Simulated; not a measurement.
**Structure relaxation of CaC2**

These are results of an electronic-structure code, DFT PBE, scalar-relativistic, plane waves, PAW, not measurements. Cutoff 420 eV, Γ-centred k mesh, Gaussian smearing, no spin polarisation in the final step.

The start puts CaC2 on the quartz structure type (P3_221, No. 154), with Ca in place of Si, C in place of O, at a guessed volume.

```
CELL_PARAMETERS angstrom
5.55870 0.00000 0.00000
-2.77935 4.81398 0.00000
0.00000 0.00000 6.11490
ATOMIC_POSITIONS crystal
Ca 0.46870 0.00000 0.66667
Ca 0.00000 0.46870 0.33333
Ca 0.53130 0.53130 0.00000
C 0.41690 0.26590 0.11960
C 0.73410 0.15100 0.78627
C 0.84900 0.58310 0.45293
C 0.26590 0.41690 0.88040
C 0.15100 0.73410 0.21373
C 0.58310 0.84900 0.54707
```

Steps on the 6×6×4 mesh (9 atoms). 12 of 17 steps are shown, and the free energy counts from the last. Trial steps that were taken back and renewals of the plane-wave basis can be among the rows.

| step | ΔF (meV/atom) | V (Å³/atom) | P (GPa) | largest force component (eV/Å) |
| --- | --- | --- | --- | --- |
| 1 | 6069.8 | 18.18 | 35.73 | 21.495 |
| 2 | 5091.9 | 15.99 | 35.17 | 20.355 |
| 4 | 1961.1 | 15.64 | -2.69 | 6.187 |
| 5 | 966.4 | 14.90 | -9.53 | 8.690 |
| 7 | 104.3 | 15.66 | 8.06 | 6.927 |
| 8 | 19.6 | 14.80 | 1.32 | 0.920 |
| 10 | 1.7 | 14.92 | 1.09 | 0.158 |
| 11 | 0.3 | 15.26 | -0.57 | 0.244 |
| 13 | -1.3 | 15.03 | 0.56 | 0.050 |
| 14 | -1.5 | 15.18 | -0.06 | 0.036 |
| 16 | -0.1 | 15.11 | 0.00 | 0.002 |
| 17 | 0.0 | 15.11 | -0.01 | 0.002 |

A final relaxation ran on a 6×6×6 mesh. The relaxed crystal, P3_221 (No. 154):

```
Ca C
1.0
     5.36347    0.00000    0.00000
    -2.68173    4.64490    0.00000
     0.00000    0.00000    5.45692
Ca C
3 6
Direct
  0.34474 0.00000 0.66667
  0.00000 0.34474 0.33333
  0.65526 0.65526 0.00000
  0.35512 0.13589 0.16979
  0.86411 0.21922 0.83646
  0.78078 0.64488 0.50313
  0.13589 0.35512 0.83021
  0.21922 0.86411 0.16354
  0.64488 0.78078 0.49687
```

For CaC2, the volume per atom is 15.11 Å³ and the density is 2.35 g/cm³. The energy over the elements is 0.258 eV/atom and the gap on the 6×6×6 mesh is 1.71 eV.

Energies over the elements count from the elements' standard structures at the same level, with no empirical corrections.

The final run used a 6×6×6 mesh on its 9-atom cell and 0.02 eV smearing.

Symmetry constrained the relaxation, so the result can be a saddle point.

Cost: 3 runs of about 3.8 core-minutes in all, on Arm Neoverse V2 (shared hosts).